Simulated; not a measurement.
We consider spinel ZnGa₂O₄, described by PBEsol (plane waves, PAW).

Numerical settings: plane-wave cutoff 520 eV, 8×8×8 k mesh, Fermi–Dirac smearing 0.01 eV, scalar-relativistic PAW data made under PBE.

Properties against volume:

Shape and atoms are relaxed at each volume.

```json
[
 {"V (Å³/atom)": "9.942", "P (GPa)": "8.39", "direct gap at Γ (eV)": "2.987", "smallest gap on the k mesh (eV)": "2.787"},
 {"V (Å³/atom)": "10.150", "P (GPa)": "3.97", "direct gap at Γ (eV)": "2.840", "smallest gap on the k mesh (eV)": "2.645"},
 {"V (Å³/atom)": "10.357", "P (GPa)": "0.01", "direct gap at Γ (eV)": "2.698", "smallest gap on the k mesh (eV)": "2.506"},
 {"V (Å³/atom)": "10.564", "P (GPa)": "-3.53", "direct gap at Γ (eV)": "2.561", "smallest gap on the k mesh (eV)": "2.373"},
 {"V (Å³/atom)": "10.771", "P (GPa)": "-6.71", "direct gap at Γ (eV)": "2.428", "smallest gap on the k mesh (eV)": "2.243"}
]
```

The fundamental gap (2.50 eV at the equilibrium volume, with added k points) lies elsewhere than Γ–Γ.

Spin–orbit coupling is not included.
